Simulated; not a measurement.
Input file:

```yaml
crystal:
  periodic: [false, false, false]
  atoms:
    - {symbol: N, position_ang: [0.000000, 0.000000, 0.000000]}
    - {symbol: O, position_ang: [0.000000, 0.000000, 2.806000]}
basis:
  gaussian: {orbitals: 6-31G}
total_charge: 1
correlation: {method: fic_mrcisd_q_relaxed, electrons: valence, active_space: {window: {electrons: 2, orbitals: 2}, states: [{multiplicity: 1, weights: [0.5, 1, 1]}, {multiplicity: 3, weights: [1]}]}}
```

```sh
$ dft run in.yaml --threads 1 --pin off --events-out ev --progress --plain --max-ram 2393MiB
```

Question: Roughly how long does this take on 1 thread of Arm Neoverse V2, shared host, and how much host memory?

Answer: 1.7 s wall and 0.16 GiB.

```
322 factors; integrals over basis functions are off by at most 2.6e-8 eV
mean field evaluation 1: about -3421.5507 eV, gradient 1.0e2 eV
mean field evaluation 2: about -3421.5638 eV, gradient 1.0e2 eV
mean field evaluation 4: about -3311.1534 eV, gradient 1.5e2 eV
mean field evaluation 8: about -3443.6167 eV, gradient 9.7e1 eV
mean field evaluation 16: about -3493.8696 eV, gradient 8.7e-2 eV
mean field evaluation 32: about -3494.3995 eV, gradient 5.4e-1 eV
mean field evaluation 64: about -3494.4012 eV, gradient 1.1e-6 eV
mean field evaluation 96: about -3494.3740 eV, gradient 4.9e-2 eV
mean field evaluation 128: about -3494.4012 eV, gradient 1.5e-2 eV
mean field evaluation 160: about -3494.3710 eV, gradient 6.3e-1 eV
...
mean field -3494.40116015 eV, -128.4168740453 hartree, gradient 1.0e-6 eV, S^2 0.000000; 21 other end points of the search recorded, 0 dependent functions left out; unrestricted orbitals would lower it
reference -3494.40116015 eV, -128.4168740453 hartree; 7, 7 occupied and 11, 11 virtual orbitals, 322 factors
state -3495.49592872 eV, -128.4571060482 hartree
state -3495.49582370 eV, -128.4571021888 hartree
state -3493.26001642 eV, -128.3749377869 hartree
...
state -3495.49592872 eV, -128.4571060482 hartree; corrected -3499.30698535 eV, -128.5971597963 hartree
...
state -3495.49582370 eV, -128.4571021888 hartree; corrected -3499.30684947 eV, -128.5971548028 hartree
...
state -3493.26001642 eV, -128.3749377869 hartree; corrected -3498.46897917 eV, -128.5663636370 hartree
state -3497.73150077 eV, -128.5392618059 hartree
...
state -3497.73150077 eV, -128.5392618059 hartree; corrected -3501.86951123 eV, -128.6913308852 hartree
state -3495.45310551 eV, -128.4555323242 hartree
state -3495.45299063 eV, -128.4555281024 hartree
state -3493.30383511 eV, -128.3765480937 hartree
...
state -3495.45310551 eV, -128.4555323242 hartree; corrected -3499.29230840 eV, -128.5966204283 hartree
...
state -3495.45299063 eV, -128.4555281024 hartree; corrected -3499.29213638 eV, -128.5966141064 hartree
...
state -3493.30383511 eV, -128.3765480937 hartree; corrected -3498.78973403 eV, -128.5781511609 hartree
state -3497.60201393 eV, -128.5345032520 hartree
...
contracted CI cycle  20: correlation -3.46152849 eV, -0.1272088258 hartree, residual 9.55e-3 eV
contracted CI cycle  21: correlation -3.46153060 eV, -0.1272089032 hartree, residual 4.65e-3 eV
contracted CI cycle  22: correlation -3.46153106 eV, -0.1272089203 hartree, residual 2.24e-3 eV
contracted CI cycle  23: correlation -3.46153119 eV, -0.1272089248 hartree, residual 9.27e-4 eV
contracted CI cycle  24: correlation -3.46153120 eV, -0.1272089255 hartree, residual 5.32e-4 eV
contracted CI cycle  25: correlation -3.46153121 eV, -0.1272089257 hartree, residual 3.73e-4 eV
contracted CI cycle  26: correlation -3.46153122 eV, -0.1272089259 hartree, residual 2.35e-4 eV
contracted CI cycle  27: correlation -3.46153122 eV, -0.1272089259 hartree, residual 1.54e-4 eV
contracted CI cycle  28: correlation -3.46153122 eV, -0.1272089260 hartree, residual 1.42e-4 eV
contracted CI cycle  29: correlation -3.46153122 eV, -0.1272089260 hartree, residual 6.58e-5 eV
state -3497.60201393 eV, -128.5345032520 hartree; corrected -3501.49183245 eV, -128.6774514462 hartree
state -3495.49592872 eV, -128.4571060482 hartree; corrected -3499.30698535 eV, -128.5971597963 hartree
state -3495.49582370 eV, -128.4571021888 hartree; corrected -3499.30684947 eV, -128.5971548028 hartree
state -3493.26001642 eV, -128.3749377869 hartree; corrected -3498.46897917 eV, -128.5663636370 hartree
state -3497.73150077 eV, -128.5392618059 hartree; corrected -3501.86951123 eV, -128.6913308852 hartree
the orbitals are reached from a further start. From the first start the search ends at -3495.45296926 eV, -128.4555273172 hartree
Total energy: -3499.79966644 eV, -128.6152654923 hartree
```

The total printed last is the weighted mean of the 4 states, 2.070 eV above the lowest of them, and is no single state's energy.
